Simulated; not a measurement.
Input file:

```yaml
crystal:
  periodic: [false, false, false]
  atoms:
    - {symbol: Ge, position_ang: [0.000000, -0.026668, 0.010599]}
    - {symbol: H, position_ang: [0.000000, 1.183423, -2.124301]}
    - {symbol: H, position_ang: [0.000000, 0.738452, 1.360461]}
basis:
  gaussian: {orbitals: aug-cc-pVDZ}
total_charge: 1
magnetization: {spin_polarized: true, initial_magnetization: 1}
hamiltonian: {pseudopotentials: {relativity: scalar}}
correlation: {method: ccsdt, electrons: outside_noble_gas}
```

```sh
$ dft run in.yaml --threads 1 --pin off --events-out ev --progress --plain --max-ram 2393MiB
```

(1) Roughly how long does this take on 1 thread of AMD EPYC, shared host, and how much host memory?

```
948 factors; integrals over basis functions are off by at most 2.6e-7 eV
mean field evaluation 1: about -56958.1603 eV, gradient 6.2e0 eV
mean field evaluation 2: about -56958.1605 eV, gradient 6.2e0 eV
mean field evaluation 4: about -56959.1776 eV, gradient 2.0e0 eV
mean field evaluation 8: about -56959.3542 eV, gradient 2.7e-3 eV
mean field evaluation 16: about -56959.3526 eV, gradient 1.8e-1 eV
mean field evaluation 32: about -56957.2387 eV, gradient 1.1e-1 eV
mean field evaluation 64: about -56956.9426 eV, gradient 6.2e-3 eV
mean field evaluation 96: about -56956.8574 eV, gradient 4.7e-4 eV
mean field -56959.35416950 eV, -2093.2176572923 hartree, gradient 1.6e-6 eV, S^2 0.895798; 6 other end points of the search recorded, 0 dependent functions left out
determinant -56959.35416950 eV, -2093.2176572923 hartree, with singles and doubles -56961.49045426 eV, -2093.2961643090 hartree
determinant -56957.23933933 eV, -2093.1399387171 hartree, with singles and doubles -56959.08686938 eV, -2093.2078341939 hartree
determinant -56956.94261563 eV, -2093.1290343221 hartree, with singles and doubles -56958.79967806 eV, -2093.1972801075 hartree
determinant -56956.85738024 eV, -2093.1259019794 hartree, with singles and doubles -56958.55784756 eV, -2093.1883930008 hartree
determinant -56956.59066295 eV, -2093.1161002996 hartree, with singles and doubles -56958.39848536 eV, -2093.1825365477 hartree
14 core orbitals not correlated: weight in the atoms' cores, before any rotation towards them, 1.000 or more for the frozen orbitals, at most 0.000 for the correlated occupied ones
reference -56959.35416950 eV, -2093.2176572923 hartree; 3, 2 occupied and 37, 38 virtual orbitals, 948 factors
second order -1.46532611 eV of doubles, -0.00000000 eV of singles
cycle   1  -1.84060130 eV  change   -3.8e-1 eV  update   6.3e-2
cycle   2  -2.10003495 eV  change   -2.6e-1 eV  update   3.7e-2
...
cycle  14  -2.20007009 eV  change    2.6e-5 eV  update   2.4e-5
cycle  15  -2.20008084 eV  change   -1.1e-5 eV  update   1.2e-5
cycle  16  -2.20009102 eV  change   -1.0e-5 eV  update   6.0e-6
cycle  17  -2.20009355 eV  change   -2.5e-6 eV  update   3.1e-6
cycle  18  -2.20009164 eV  change    1.9e-6 eV  update   2.0e-6
cycle  19  -2.20008904 eV  change    2.6e-6 eV  update   1.4e-6
cycle  20  -2.20008742 eV  change    1.6e-6 eV  update   1.0e-6
cycle  21  -2.20008637 eV  change    1.1e-6 eV  update   7.2e-7
cycle  22  -2.20008545 eV  change    9.2e-7 eV  update   5.0e-7
cycle  23  -2.20008506 eV  change    3.8e-7 eV  update   3.0e-7
Total energy: -56961.55425457 eV, -2093.2985089272 hartree
Relativity: scalar
```

## Answers

(1) 25 s wall and 0.2 GiB.
